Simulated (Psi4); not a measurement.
# UPBE0/def2-SVPD run of C2H3NO− (SMILES [H]/N=C\[CH][O-])

What is the vertical ionisation energy of C2H3NO− at UPBE0/def2-SVPD? 

Program for the calculation: Psi4 1.11.

4 further runs of the same task are left out: 2 that didn't finish, 2 set aside as unsound or not needed.

## Step 1: The system as given

The species is C2H3NO− (7 atoms), meant as a doublet with charge -1. SMILES: `[H]/N=C\[CH][O-]`. The coordinates come from a GFN2-xTB relaxation.

Bond lengths: N1–C2 1.324 Å, C2–C3 1.403 Å, C3–O4 1.265 Å, N1–H5 1.026 Å, C2–H6 1.095 Å, C3–H7 1.125 Å. Angles: N1–C2–C3 128.6°, C2–C3–O4 127.8°, N1–C2–H6 114.8°, C3–C2–H6 116.6°, C2–N1–H5 108.3°, C2–C3–H7 114.2°, O4–C3–H7 118.0°.

## Step 2: A single-point energy at UPBE0/def2-SVPD

c2h3no.xyz reads:

```xyz
7
C2H3NO
N     -0.998350     1.211340    -0.111310
C      0.080290     0.547250     0.272760
C      0.455340    -0.768620    -0.038270
O     -0.166920    -1.602110    -0.758710
H     -1.560900     0.593870    -0.706640
H      0.761830     1.110850     0.918180
H      1.428700    -1.092590     0.423980
```

run_ase.py reads:

```python
import numpy as np
from ase.calculators.psi4 import Psi4
from ase.io import read

mol = read('c2h3no.xyz')
calc = Psi4(atoms=mol, method='pbe0', basis='def2-SVPD', memory='1600MB', num_threads=1, charge=-1, multiplicity=2, label='psi4-calc', reference='uks')
calc.psi4.set_options({'puream': True, 'e_convergence': 1e-09, 'd_convergence': 1e-08, 'scf_type': 'pk', 'dft_radial_points': 99, 'dft_spherical_points': 590, 'maxiter': 200})
mol.calc = calc

print(f'energy: {mol.get_potential_energy():.6f} eV')
```

The run is started by

```
$ python run_ase.py
```

psi4-calc.dat:

```text
[...]
  Running in c1 symmetry.
[...]
  Nuclear repulsion =  103.610661311368261
[...]
  Multiplicity = 2
[...]
  Nalpha       = 16
  Nbeta        = 15
[...]
    Number of basis functions: 107
[...]
   @UKS iter   1:  -207.27092787008502   -3.34166e-01   7.51089e-03 ADIIS/DIIS
[...]
   @UKS iter  15:  -207.60497687630280   -2.26805e-11   6.54167e-09 DIIS
[...]
   @S^2 Observed:                7.618753812E-01
[...]
    Orbital Energies [Eh]
    ---------------------
    Alpha Occupied:
       1A    -18.977643     2A    -14.163099     3A    -10.077486
       4A    -10.049784     5A     -0.811415     6A     -0.690032
       7A     -0.501523     8A     -0.355355     9A     -0.294051
      10A     -0.251283    11A     -0.207052    12A     -0.194761
      13A     -0.127523    14A     -0.092937    15A     -0.054147
      16A      0.031147
    Alpha Virtual:
      17A      0.192901    18A      0.227974    19A      0.230996
      20A      0.258337    21A      0.272693    22A      0.274492
      23A      0.295088    24A      0.309553    25A      0.349298
[...]
  @UKS Final Energy:  -207.60497687630280
   => Energetics <=
    Nuclear Repulsion Energy =            103.6106613113682613
    One-Electron Energy =                -494.1321655144867009
    Two-Electron Energy =                 203.6903367096886939
    DFT Exchange-Correlation Energy =     -20.7738093828730754
    Empirical Dispersion Energy =           0.0000000000000000
    VV10 Nonlocal Energy =                  0.0000000000000000
    Total Energy =                       -207.6049768763027998
[...]
 Multipole Moments:
 ------------------------------------------------------------------------------------
     Multipole            Electronic (a.u.)      Nuclear  (a.u.)        Total (a.u.)
 ------------------------------------------------------------------------------------
 L = 1.  Multiply by 2.5417464519 to convert [e a0] to [Debye]
 Dipole X            :         -0.5905630            1.0655611            0.4749981
 Dipole Y            :         -1.0941938            1.0908687           -0.0033251
 Dipole Z            :         -0.8096684            1.0978468            0.2881784
 Magnitude           :                                                    0.5555907
[...]
```

On the terminal:

```text
energy: -5649.219166 eV
```

It took 27 s on 1 thread of Intel Xeon 6975P-C (Granite Rapids), shared host; peak memory 0.64 GiB.

## Step 3: Singlet neutral C2H3NO

input.in reads:

```
memory 1.6 GB

molecule {
  0 1
  N
  C 1 1.323627
  C 2 1.403181 1 128.60862
  O 3 1.265285 2 127.77119 1 0.0166
  H 1 1.025743 2 108.25882 3 -0.00427
  H 2 1.094856 1 114.83832 5 179.98953
  H 3 1.125194 4 118.01359 2 179.88417
  symmetry c1
  no_reorient
  no_com
}

set globals {
  basis                def2-SVPD
  puream               true
  e_convergence        1e-09
  d_convergence        1e-08
  scf_type             pk
  dft_radial_points    99
  dft_spherical_points 590
}

E, wfn = energy("pbe0", return_wfn=True)
oeprop(wfn, "DIPOLE", "QUADRUPOLE", "MAYER_INDICES")
```

The run is started by

```
$ psi4 -n 1 input.in input.out
```

input.out:

```text
[...]
  Running in c1 symmetry.
[...]
  Nuclear repulsion =  103.610669310441139
[...]
  Multiplicity = 1
[...]
  Nalpha       = 15
  Nbeta        = 15
[...]
    Number of basis functions: 107
[...]
   @RKS iter   1:  -207.39675608208131   -4.59993e-01   5.45172e-03 DIIS/ADIIS
[...]
   @RKS iter  12:  -207.55526896267605   -1.87583e-12   2.10675e-09 DIIS
[...]
    Orbital Energies [Eh]
    ---------------------
    Doubly Occupied:
       1A    -19.253873     2A    -14.438504     3A    -10.355883
       4A    -10.314663     5A     -1.071532     6A     -0.945232
       7A     -0.758999     8A     -0.603459     9A     -0.549084
      10A     -0.503046    11A     -0.445204    12A     -0.443459
      13A     -0.356880    14A     -0.339528    15A     -0.304199
[...]
  @RKS Final Energy:  -207.55526896267605
   => Energetics <=
    Nuclear Repulsion Energy =            103.6106693104411391
    One-Electron Energy =                -486.3004555092750252
    Two-Electron Energy =                 195.6653944304904940
    DFT Exchange-Correlation Energy =     -20.5308771943326711
    Empirical Dispersion Energy =           0.0000000000000000
    VV10 Nonlocal Energy =                  0.0000000000000000
    Total Energy =                       -207.5552689626760525
[...]
 Multipole Moments:
 ------------------------------------------------------------------------------------
     Multipole            Electronic (a.u.)      Nuclear  (a.u.)        Total (a.u.)
 ------------------------------------------------------------------------------------
 L = 1.  Multiply by 2.5417464519 to convert [e a0] to [Debye]
 Dipole X            :          0.0017145           -0.0021141           -0.0003997
 Dipole Y            :         -1.1960310            1.7668083            0.5707774
 Dipole Z            :         -0.0745144            0.6395851            0.5650707
 Magnitude           :                                                    0.8031761
 L = 2.  Multiply by 1.3450342976 to convert [e a0^2] to [Debye ang]
 Quadrupole XX       :        -17.4150149            0.0000216          -17.4149933
 Quadrupole XY       :          0.0131447           -0.0119315            0.0012132
[...]
```

Wall time 17 s (1 thread of Intel Xeon 6975P-C (Granite Rapids), shared host); peak memory 0.62 GiB.

## Step 4: Summary of results

At UPBE0/def2-SVPD:

| quantity | value |
| --- | --- |
| doublet C2H3NO−: total energy | -207.60498 Eh |
| doublet C2H3NO−: HOMO energy (highest over α and β) | 0.85 eV |
| doublet C2H3NO−: LUMO energy (lowest over α and β) | 3.95 eV |
| doublet C2H3NO−: ⟨S²⟩ | 0.762 |
| singlet neutral C2H3NO: total energy | -207.55527 Eh |
| singlet neutral C2H3NO: dipole moment | 2.04 D |
| singlet neutral C2H3NO: HOMO energy | -8.28 eV |
| singlet neutral C2H3NO: LUMO energy | -3.59 eV |
| singlet neutral C2H3NO: HOMO–LUMO gap | 4.69 eV |
| vertical detachment energy (to the singlet neutral) | 1.353 eV |

The vertical ionisation energy comes to 1.35 eV (131 kJ/mol). Only the singlet of the ionised species was computed; a triplet could lie lower. The HOMO (doublet C2H3NO−) lies at positive energy, 0.85 eV; only total energies tell whether the electron is bound.
